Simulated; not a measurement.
H₃Si (SMILES [SiH3-]), charge -1, singlet, at the geometry of the source list (a gas-phase anion, which may not be bound at this level); WB97X/def2-TZVP.

The program was given this input:
Input:
```yaml
crystal:
  periodic: [false, false, false]
  atoms:
    - {symbol: Si, position_ang: [0.21403400, 0.21403400, 0.21403400]}
    - {symbol: H, position_ang: [-0.64210100, -0.64210100, 1.07016900]}
    - {symbol: H, position_ang: [-0.64210100, 1.07016900, -0.64210100]}
    - {symbol: H, position_ang: [1.07016900, -0.64210100, -0.64210100]}
basis:
  gaussian:
    orbitals: def2-TZVP
hamiltonian:
  xc: {name: wB97X}
total_charge: -1
```

Output, abridged:

```
Functional definition: wB97X
384 factors; their error is unknown
115 factors; integrals over basis functions are off by at most 1.5e-5 eV
mean field evaluation 1: about -7925.1468 eV, gradient 8.1e0 eV
mean field evaluation 2: about -7925.4305 eV, gradient 3.1e0 eV
mean field evaluation 4: about -7925.4602 eV, gradient 2.0e-1 eV
mean field evaluation 8: about -7925.4799 eV, gradient 2.1e-2 eV
mean field -7925.47994999 eV, -291.2560160789 hartree, gradient 2.3e-5 eV, S^2 0.000000; 0 other end points of the search recorded, 0 dependent functions left out
reference -7925.47992376 eV, -291.2560151149 hartree; 9, 9 occupied and 46, 46 virtual orbitals, 384 factors
Total energy: -7925.47992376 eV, -291.2560151149 hartree
```
